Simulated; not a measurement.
# One shape, several levels: quartet PH2

We compute a comparison of 3 runs (U-wB97X/6-31G*, UBLYP/6-31G*, UCCSD(T)/6-31G*) of quartet PH2. 

The calculation is run with an electronic-structure code.

39 further runs of the same task are left out: 39 set aside as unsound or not needed.

## Step 1: Starting point

PH2: 3 atoms, total charge 0, spin state quartet. As SMILES of the parent species, `[PH2]`. The shape is that of a PBE0-D4/def2-TZVP optimisation. That shape belongs to the parent species and isn't relaxed for this state.

Bond lengths: P1–H2 1.424 Å, P1–H3 1.424 Å. Angles: H2–P1–H3 91.5°.

## Step 2: A single-point energy at U-wB97X/6-31G(d) (spherical functions) (run 1)

File run.yaml:

```yaml
basis:
  gaussian:
    orbitals: 6-31G_st_-spherical.json
crystal:
  periodic: [false, false, false]
  atoms:
    - {symbol: P, position_ang: [0.525730, -0.309370, 0.258210]}
    - {symbol: H, position_ang: [0.114640, 1.051490, 0.176750]}
    - {symbol: H, position_ang: [-0.640370, -0.742120, -0.434970]}
magnetization:
  spin_polarized: true
  initial_magnetization: 3
hamiltonian:
  xc: {name: wB97X}
accuracy: high
```

The basis set 6-31G* is read from a file made from the Basis Set Exchange's data (not shown).

Command:

```console
$ dft run run.yaml --threads 1 --pin off --max-ram 3480MiB --events-out events.jsonl --progress --plain --runs-dir runs
```

The program printed:

```text
Warning: RAYON_NUM_THREADS=1 ignored (pool sized by the plan → 1); use --threads N
Functional definition: wB97X
  name "wB97X"
  parameter omega = 0.3/bohr
  parameter cx = 0.157706
  parameter cx1 = 0.726479
  parameter cx2 = 1.04760
  parameter cx3 = -5.70635
  parameter cx4 = 13.2794
  parameter css1 = -4.33879
  parameter css2 = 18.2308
  parameter css3 = -31.7430
  parameter css4 = 17.2901
  parameter cos1 = 2.37031
  parameter cos2 = -11.3995
  parameter cos3 = 6.58405
  parameter cos4 = -3.78132
  exchange = spin_sum(e_x_unif_sr(omega)*poly(b97_u_x, 1 - cx, cx1, cx2, cx3, cx4)) + cx*exact_x_sr(omega)
      + exact_x_lr(omega)
  correlation = spin_sum(e_c_pw_same_spin*poly(b97_u_same, 1, css1, css2, css3, css4))
      + integral(e_c_pw_opposite_spin*poly(b97_u_opposite, 1, cos1, cos2, cos3, cos4))
382 factors; integrals over basis functions are off by at most 3.4e-9 eV
150 factors; integrals over basis functions are off by at most 1.8e-9 eV
mean field evaluation 1: about -9312.3475 eV, gradient 4.1e0 eV
mean field evaluation 2: about -9312.4990 eV, gradient 1.0e0 eV
mean field evaluation 4: about -9312.5863 eV, gradient 4.8e-1 eV
mean field evaluation 8: about -9312.5893 eV, gradient 5.0e-3 eV
mean field evaluation 16: about -9312.5893 eV, gradient 1.0e-6 eV
mean field -9312.58931862 eV, -342.2313451595 hartree, gradient 1.7e-8 eV, S^2 3.752477; 1 other end points of the search recorded, 0 dependent functions left out
reference -9312.58931817 eV, -342.2313451429 hartree; 10, 7 occupied and 12, 15 virtual orbitals, 382 factors
Total energy: -9312.58931817 eV, -342.2313451429 hartree
```

Wall time 6.9 s (1 thread of Arm Neoverse V1, shared host); peak memory 0.25 GiB.

## Step 3: The energy at UBLYP/6-31G(d) (spherical functions) (run 2)

File input.yaml:

```yaml
basis:
  gaussian: {orbitals: 6-31G_st_-spherical.json}
crystal:
  periodic: [false, false, false]
  atoms:
    - symbol: P
      position_ang: [0.525730, -0.309370, 0.258210]
    - symbol: H
      position_ang: [0.114640, 1.051490, 0.176750]
    - symbol: H
      position_ang: [-0.640370, -0.742120, -0.434970]
magnetization: {spin_polarized: true, initial_magnetization: 3}
hamiltonian: {xc: {name: BLYP}}
accuracy: high
```

The basis set 6-31G* is read from a file made from the Basis Set Exchange's data (not shown).

Command:

```console
$ dft run input.yaml --threads 1 --pin off --max-ram 3480MiB --events-out events.jsonl --progress --plain --runs-dir runs
```

The program printed:

```text
Warning: RAYON_NUM_THREADS=1 ignored (pool sized by the plan → 1); use --threads N
Functional definition: BLYP
  name "BLYP"
  parameter beta = 0.0042
  parameter a = 0.04918
  parameter b = 0.132
  parameter c = 0.2533
  parameter d = 0.349
  exchange = b88_x(beta = beta)
  correlation = lyp_c(a = a, b = b, c = c, d = d)
382 factors; integrals over basis functions are off by at most 3.4e-9 eV
mean field evaluation 1: about -9312.4490 eV, gradient 6.5e0 eV
mean field evaluation 2: about -9312.6789 eV, gradient 3.7e0 eV
mean field evaluation 4: about -9312.7959 eV, gradient 1.0e-1 eV
mean field evaluation 8: about -9312.7877 eV, gradient 2.8e-4 eV
mean field evaluation 16: about -9312.7877 eV, gradient 2.6e-8 eV
mean field -9312.78772093 eV, -342.2386363100 hartree, gradient 2.1e-8 eV, S^2 3.751320; 1 other end points of the search recorded, 0 dependent functions left out
reference -9312.78775772 eV, -342.2386376619 hartree; 10, 7 occupied and 12, 15 virtual orbitals, 382 factors
Total energy: -9312.78775772 eV, -342.2386376619 hartree
```

Run time: 1 s. Hardware: 1 thread of Arm Neoverse V1, shared host; peak memory 0.096 GiB.

## Step 4: The energy at UCCSD(T)/6-31G(d) (spherical functions) (run 3)

File run.yaml:

```yaml
crystal:
  periodic: [false, false, false]
  atoms:
    - symbol: P
      position_ang: [0.525730, -0.309370, 0.258210]
    - symbol: H
      position_ang: [0.114640, 1.051490, 0.176750]
    - symbol: H
      position_ang: [-0.640370, -0.742120, -0.434970]
basis:
  gaussian: {orbitals: 6-31G_st_-spherical.json}
magnetization: {spin_polarized: true, initial_magnetization: 3}
correlation: {method: ccsd_t, frozen_orbitals: {H: 0, P: 5}}
accuracy: high
scf: {omitted_lower_state_checks: [cluster_reference, increment]}
```

The basis set 6-31G* is read from a file made from the Basis Set Exchange's data (not shown).

Command:

```console
$ dft run run.yaml --threads 1 --pin off --max-ram 3480MiB --events-out events.jsonl --progress --plain --runs-dir runs
```

The program printed:

```text
Warning: RAYON_NUM_THREADS=1 ignored (pool sized by the plan → 1); use --threads N
[... 12 lines left out ...]
5 core orbitals not correlated: weight in the atoms' cores, before any rotation towards them, 1.000 or more for the frozen orbitals, at most 0.000 for the correlated occupied ones
[... 24 lines left out ...]
Total energy: -9298.92601937 eV, -341.7292281735 hartree
Checks for a lower state left out: cluster_reference, increment
```

It took 0.44 s on 1 thread of Arm Neoverse V1, shared host.

## Step 5: Overview of the runs

| run | level | frozen core orbitals | energy (Eh) | ⟨S²⟩ | wall time |
| --- | --- | --- | --- | --- | --- |
| 1 | U-wB97X/6-31G* (spherical functions) | – | -342.231345 | 3.752 | 6.9 s |
| 2 | UBLYP/6-31G* (spherical functions) | – | -342.238638 | 3.751 | 1 s |
| 3 | UCCSD(T)/6-31G* (spherical functions) | 5 | -341.729228 | 3.756 | 0.44 s |

## Step 6: Outcome

| quantity | value |
| --- | --- |
| run 3: total energy | -341.72923 Eh |
| run 3: correlation energy (5 core orbitals frozen) | -92.4 mEh |
| run 3: (T) correction | -2.17 mEh |
| run 3: ⟨S²⟩ of the reference determinant | 3.756 |
| run 3: T1 diagnostic | 0.017 |

Totals of different functionals can't be ranked against each other. All runs together took 8.4 s, the longest 6.9 s.
